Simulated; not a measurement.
# H8Si3: molecular dynamics, part 2 of 2

Purpose: to follow the molecule's vibrations and see whether its bonds hold. The start is relaxed first. Runs: 150 steps of 0.5 fs at constant energy, with velocities drawn for 700 K; 40 steps of 2.5 fs under a Nosé-Hoover thermostat at 300 K. SMILES of the start: [SiH3][SiH2][SiH3].

RKS PBE0-D4/def2-SVP. The steps go on from the part before.

**8. Frames and traces**

One step in 3; energies are changes from step 0:

| time (fs) | T (K) | potential energy change (meV/atom) | conserved energy change (meV/atom) |
| --- | --- | --- | --- |
| 0.0 | 300 | 0.0 | 0.00 |
| 7.5 | 212 | 10.7 | 1.27 |
| 15.0 | 439 | -14.2 | -0.07 |
| 22.5 | 384 | -7.3 | 0.81 |
| 30.0 | 277 | 4.4 | 1.24 |
| 37.5 | 319 | -0.3 | 1.11 |
| 45.0 | 295 | 3.2 | 2.28 |
| 52.5 | 311 | 0.3 | 1.35 |
| 60.0 | 208 | 12.2 | 2.72 |
| 67.5 | 302 | 1.3 | 1.97 |
| 75.0 | 376 | -6.6 | 2.30 |
| 82.5 | 250 | 5.7 | 2.34 |
| 90.0 | 156 | 14.4 | 1.98 |
| 97.5 | 226 | 6.7 | 2.27 |
| 100.0 | 331 | -7.0 | -0.14 |

time (fs), T (K) and a bar:
```
      0.0        300 ###############
      5.0        182 
      7.5        212 ####
     12.5        342 ####################
     17.5        417 ##############################
     22.5        384 ##########################
     25.0        287 #############
     30.0        277 ############
     35.0        312 #################
     40.0        308 ################
     42.5        337 ####################
     47.5        305 ################
     52.5        311 ################
     57.5        290 ##############
     60.0        208 ###
     65.0        282 #############
     70.0        385 ##########################
     75.0        376 #########################
     77.5        369 ########################
     82.5        250 #########
     87.5        206 ###
     92.5        192 #
     95.0        196 ##
    100.0        331 ###################
```

**9. Snapshots as a file**

Positions (Å) and forces (eV/Å):

```xyz
11
time_fs=12.5 T=342 dE=-0.0272
Si   -0.030   -0.050   -0.243   -0.283   -1.067    0.979
H    -0.249   -0.474    1.196   -0.002    0.039   -0.221
Si    2.216   -0.050   -0.630   -0.349   -0.838    0.074
H     2.747   -1.335   -0.056    0.157    0.284   -0.086
H     2.292   -0.047   -2.089    0.391    0.032   -0.652
H     2.752    1.157   -0.050    0.716    0.722    0.388
Si   -1.151    1.876   -0.630    0.677    0.601   -1.529
H    -2.526    1.807   -0.273   -1.399   -0.050    0.778
H    -0.486    3.102   -0.089   -0.033   -0.035   -0.046
H    -1.276    1.899   -2.150    0.309    0.300    0.335
H    -0.570   -1.139   -1.115   -0.184    0.013   -0.018
11
time_fs=25.0 T=287 dE=0.0497
Si   -0.048   -0.092   -0.168    0.032    0.041   -0.125
H    -0.346   -0.686    1.212    0.217    0.403   -0.500
Si    2.246   -0.049   -0.673    0.033   -1.538    1.113
H     2.841   -1.317   -0.054   -0.350    0.128   -0.447
H     2.730    0.061   -2.035   -0.130    0.029   -0.954
H     3.011    0.889    0.089    0.419    1.276    0.681
Si   -1.183    1.914   -0.672    0.540    0.708   -0.748
H    -2.532    1.736   -0.126   -0.689   -0.106   -0.143
H    -0.734    3.208   -0.047    0.262   -0.307    0.093
H    -1.115    2.237   -2.206   -0.215   -0.505    1.037
H    -0.612   -1.035   -1.181   -0.119   -0.130   -0.008
11
time_fs=37.5 T=319 dE=-0.0038
Si   -0.065   -0.125   -0.128    0.219    0.792   -0.521
H    -0.303   -0.674    1.289    0.127    0.378   -0.637
Si    2.308   -0.059   -0.680   -0.711   -1.098    0.474
H     2.788   -1.482   -0.382   -0.001    0.575    0.057
H     2.712    0.183   -2.081   -0.259    0.174   -0.360
H     2.989    0.949    0.152    0.215    0.168    0.308
Si   -1.220    1.963   -0.697    0.072   -0.839   -0.178
H    -2.672    1.656   -0.327    0.480    0.354   -0.197
H    -0.665    3.073    0.156   -0.199    0.012   -0.297
H    -1.124    2.250   -2.245    0.013   -0.188    1.285
H    -0.730   -1.010   -1.131    0.043   -0.328    0.067
11
time_fs=50.0 T=343 dE=-0.0383
Si   -0.068   -0.115   -0.145    0.352    0.186    0.301
H    -0.221   -0.442    1.336   -0.038    0.172   -0.392
Si    2.340   -0.085   -0.671   -1.428    0.415    0.125
H     2.920   -1.477   -0.579   -0.014    0.400    0.003
H     2.265    0.423   -2.093    0.452   -0.128    0.248
H     2.966    0.936    0.269    0.015   -0.445   -0.405
Si   -1.238    1.962   -0.688   -0.408   -0.522   -0.848
H    -2.803    1.865   -0.623    1.149   -0.013    0.221
H    -0.716    3.080    0.172   -0.138   -0.109   -0.126
H    -0.978    2.266   -2.189    0.018   -0.091    0.897
H    -0.712   -1.255   -0.887    0.040    0.136   -0.023
11
time_fs=62.5 T=223 dE=0.1028
Si   -0.053   -0.086   -0.166    0.098   -0.073    0.551
H    -0.214   -0.117    1.316    0.058   -0.219    0.230
Si    2.294   -0.097   -0.663    0.494    1.631   -0.274
H     3.109   -1.341   -0.745   -0.404   -0.337   -0.043
H     2.326    0.605   -2.043    0.154   -0.425    0.628
H     3.175    0.783    0.290   -0.877   -0.448   -0.541
Si   -1.233    1.926   -0.687   -0.421    0.202    0.045
H    -2.796    1.939   -0.585    1.122   -0.342   -0.272
H    -0.831    3.082    0.178    0.152   -0.270    0.280
H    -0.686    2.350   -1.997   -0.310    0.039   -0.487
H    -0.650   -1.368   -0.680   -0.066    0.244   -0.117
11
time_fs=75.0 T=376 dE=-0.0730
Si   -0.031   -0.056   -0.151   -0.306   -0.192   -0.599
H    -0.126   -0.059    1.311   -0.015   -0.178    0.671
Si    2.241   -0.077   -0.671    0.900    1.362   -0.171
H     2.726   -1.456   -0.883    0.171   -0.348    0.262
H     2.619    0.632   -1.989   -0.394   -0.235    0.598
H     3.022    0.718    0.440   -0.535   -0.772   -0.731
Si   -1.194    1.899   -0.700   -0.843   -1.079    0.958
H    -2.696    1.579   -0.735    0.636    0.263    0.202
H    -0.793    2.776    0.430   -0.176    0.374   -0.045
H    -0.846    2.404   -1.988    0.417    0.665   -1.176
H    -0.722   -1.290   -0.676    0.145    0.142    0.031
11
time_fs=87.5 T=206 dE=0.0951
Si   -0.018   -0.032   -0.130   -0.101   -0.372   -0.839
H    -0.021   -0.212    1.326   -0.142    0.031    0.584
Si    2.207   -0.051   -0.693    0.225    0.436    0.759
H     2.364   -1.505   -0.712    0.591   -0.618   -0.370
H     2.634    0.699   -1.934   -0.017   -0.267    0.336
H     2.860    0.410    0.613    0.049    0.050   -0.725
Si   -1.151    1.861   -0.716   -0.911   -0.237    1.575
H    -2.560    1.396   -0.717   -0.354    0.107   -0.043
H    -0.990    2.769    0.455   -0.002    0.253    0.012
H    -0.938    2.596   -1.916    0.523    0.543   -1.297
H    -0.743   -1.206   -0.731    0.140    0.073    0.008
11
time_fs=100.0 T=331 dE=-0.0773
Si   -0.010   -0.027   -0.118   -0.318   -0.444    0.111
H    -0.088   -0.262    1.352   -0.064   -0.026    0.099
Si    2.183   -0.052   -0.691    1.196   -0.528   -0.119
H     2.574   -1.479   -0.902   -0.058   -0.125   -0.102
H     2.672    0.693   -1.878   -0.234    0.208   -0.192
H     3.025    0.356    0.453    0.108    0.294    0.318
Si   -1.152    1.851   -0.709    0.089    1.173    0.333
H    -2.538    1.469   -0.790   -1.094   -0.344   -0.364
H    -1.198    2.949    0.298    0.289   -0.026    0.311
H    -0.691    2.547   -1.930    0.113   -0.160   -0.423
H    -0.676   -1.164   -0.829   -0.029   -0.021    0.028
```

On run 2: Against a set 300 K the second half averages 284 K with a spread of 73 K. The conserved energy strays from its start by at most 2.72 meV/atom, 8.7 % of the mean kinetic energy, which is poor: the step of 2.5 fs is too long for the fastest motion. The bonding pattern survives the run.

**10. Summary of results**

The summary covers parts 1 to 2.

```
                                     quantity                                    value
                      relaxation of the start                  9 moves, 0.398 eV lower
                                run 1: length                      150 steps of 0.5 fs
      run 1: temperature, first and last step                            700 and 384 K
              run 1: temperature, second half            mean 346 K, from 172 to 521 K
         run 1: potential energy, second half  +38 meV/atom from this run's first step
    run 1: largest change of the total energy                            0.30 meV/atom
                run 1: bonds formed or broken                                        0
                                run 2: length                       40 steps of 2.5 fs
      run 2: temperature, first and last step                            300 and 331 K
              run 2: temperature, second half            mean 284 K, from 156 to 437 K
         run 2: potential energy, second half   +2 meV/atom from this run's first step
run 2: largest change of the conserved energy                            2.72 meV/atom
                run 2: bonds formed or broken                                        0
```

**Reading.** Mean temperatures of the second halves: 346 K, 284 K. No bond formed or broke in any run. Averages from a run of 100 fs with 11 atoms are rough. The nuclei move classically, without zero-point motion, which matters most for hydrogen.

Wall-clock times with 11 atoms in the input: PBE0-D4/def2-SVP relaxation, 30 s; PBE0-D4/def2-SVP dynamics (2 runs), 2 to 7 min each. They ran on one thread of Arm Neoverse V2. Launch command: `dft run input.yaml --threads 1 --pin off --max-ram 2048MiB --backend cpu --events-out ev --progress --plain --runs-dir out`. Each time covers all that its run computed. The hosts were shared, so the times are rough. The program was a development build.
